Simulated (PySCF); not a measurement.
[Cu(dimethyldithiocarbamate)2], C₆H₁₂CuN₂S₄ (doublet state).
Bonds: C1–N2, N2–C3, N2–C4, C4–S5, S5–Cu6, Cu6–S7, S7–C8, C8–S9 (double), C8–N10, N10–C11, N10–C12, Cu6–S13, C4–S13 (double), Cu6–S9. Hydrogens: H14, H15, H16 on C1; H17, H18, H19 on C3; H20, H21, H22 on C11; H23, H24, H25 on C12.

Computed with PySCF 2.14.0, PBE0-D3(BJ)/def2-SVP geometry optimisation, gas phase.

**Question.** How far are the bound atoms from Cu6?

**Answer.** 4 atoms: S7 2.336 Å, S5 2.339 Å, S13 2.347 Å, S9 2.350 Å. The nearest atom not counted as bound is C4, at 2.74 Å (others tie with it).

**Question.** List the angles at Cu6.

**Answer.** 
```csv
angle,degrees,distance of the outer atoms (Å)
S5–Cu6–S7,179.6,4.67
S9–Cu6–S13,178.6,4.70
S7–Cu6–S13,103.1,3.67
S5–Cu6–S9,103.0,3.67
S5–Cu6–S13,77.0,2.92
S7–Cu6–S9,76.9,2.91
```

**Question.** Describe the arrangement about Cu6 in numbers.

**Answer.** Angles from 76.9° to 179.6°; τ4 = (360° − α − β)/141° = 0.01 with α and β the two widest (0 for a square, 1 for a tetrahedron). The Cu–S distances aren't all alike: 2.336 to 2.350 Å.

**Question.** What are the other bond lengths?

**Answer.** C1–N2 1.446 Å; N2–C3 1.450 Å; N2–C4, C8–N10 1.337 Å; C4–S5, S7–C8 1.718 Å; N10–C11 1.449 Å; N10–C12 1.446 Å; C4=S13, C8=S9 1.717 Å. (A selection.)

**Question.** Give some angles away from the centre.

**Answer.** C1–N2–C3 117.3°, C1–N2–C4 122.6°, C3–N2–C4 120.0°, N2–C4–S5 123.1°, N2–C4–S13 120.7°, S5–C4–S13 116.2°, C4–S5–Cu6 83.5°, S7–C8–N10 121.1°, S9–C8–N10 122.8°, Cu6–S9–C8 83.3°.

**Question.** What are the rotational constants (commonest isotopes, rigid rotor)?

**Answer.** A = 1320, B = 200.9, C = 175.2 MHz: a near-prolate asymmetric top.

Point group: near C2, missed by 0.29 Å at most; the miss may be what the optimiser left on a soft mode. Charge 0, doublet. ⟨S²⟩ = 0.754 (exact for a doublet: 0.75). Not checked by PBE0-D3(BJ)/def2-SVP frequencies.

The run took 54 min wall on Arm Neoverse V1, one thread, no GPU (shared host), and the process peaked at 1.5 GiB of memory. That covers the optimisation of the geometry.
